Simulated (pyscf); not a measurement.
Elementary routes open to HO–P(OH)–OH (SMILES OP(O)O) + H• (SMILES [H]) in the gas phase (doublet surface):
A. H₂O (SMILES O) + HO–P•–OH (SMILES O[P]O) (O–P broken; H–O formed)
B. O=P•(OH)–OH (SMILES O=[P](O)O) + H₂ (SMILES [H][H]) (H–O broken; H–H formed)

PySCF, gas phase, ωB97X-D3(BJ)/def2-SVP geometries.

Problem. Rank the routes by free-energy barrier at 600 K, lowest first, for ωB97M-D3(BJ)/def2-TZVP energies (ideal gas, 1 atm, RRHO with modes under 100 cm⁻¹ raised to 100, one conformer, R ln 2 for rigid chiral ones).

Solution. B (87.1 kJ/mol), A (161.0 kJ/mol)

Route B is the fastest of these, ahead of the next by 74.0 kJ/mol. The most stable products are those of B (ΔG = -87.0 kJ/mol), so kinetics and thermodynamics agree. At 1200 K B is still the fastest. A: On the product side the descent ends in a bound adduct, 34.5 kJ/mol under the separated species and 207.9 kJ/mol under the saddle at ωB97X-D3(BJ)/def2-TZVP. Only these routes are compared; each barrier is that of the saddle found, and lower ones may exist.
